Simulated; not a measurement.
Species: C3H2F3, charge 0, multiplicity 2. SMILES: C=C(F)[C](F)F
Geometry from a B3LYP-D3(BJ)/def2-TZVP optimisation:
```xyz
8

C     -1.8748    -0.1847     0.2934
C     -0.6657     0.1415    -0.2531
F     -0.6267     0.8188    -1.4216
C      0.5790    -0.1504     0.2674
F      1.7173     0.1853    -0.2966
F      0.7402    -0.8056     1.4004
H     -1.9237    -0.7249     1.2250
H     -2.7846     0.1002    -0.2107
```
Charge 0, spin multiplicity 2.

Wanted: enthalpy of formation at 298 K, in kcal/mol. Set-up: non-relativistic; 6-31G* and kin with 6d, 5d where marked; UHF or UKS for open shells; no spin-orbit coupling; no dispersion term unless named. First-principles rows: single points at B3LYP-D3(BJ) geometries, with unscaled harmonic terms from B3LYP/6-31G* at its own minima, enthalpies of formation by atomisation with measured atoms.

| species | coefficient | E at PBE/6-31G*, Eh | E at wB97M-V/def2-TZVPD, Eh | H(298 K) - E, kcal/mol |
|---|---|---|---|---|
| C=C(F)[C](F)F | +1 | -414.52844 | -415.03041 | 31.55 |
| C atom | -3 | -37.78288 | -37.84643 | - |
| F atom | -3 | -99.61359 | -99.74647 | - |
| H atom | -2 | -0.49743 | -0.49411 | - |

The atoms take no thermal term, since their enthalpies of formation at 0 K are used: the result is the sum of coefficient times E, plus the molecule's thermal term, plus number times (enthalpy of formation minus H(298) - H(0)) over the atoms. Measured values of the atoms (G2/97 table in ASE), kcal/mol:

```
atom  number  enthalpy of formation of the gas at 0 K  H(298) - H(0) of the element's standard state
----  ------  ---------------------------------------  ---------------------------------------------
C          3                                   169.98                                           0.25
F          3                                    18.47                                           1.05
H          2                                    51.63                                           1.01
```

 1 Eh = 627.5095 kcal/mol.

### Question
Compute it at each level from the table.

### Answer

- PBE/6-31G*: the sum of coefficient times E is -1.34417 Eh, or -843.48 kcal/mol; the thermal terms add 31.55; the atoms' measured terms add 662.69. Result: -149.2 kcal/mol.
- wB97M-V/def2-TZVPD: the sum of coefficient times E is -1.26349 Eh, or -792.85 kcal/mol; the thermal terms add 31.55; the atoms' measured terms add 662.69. Result: -98.6 kcal/mol.
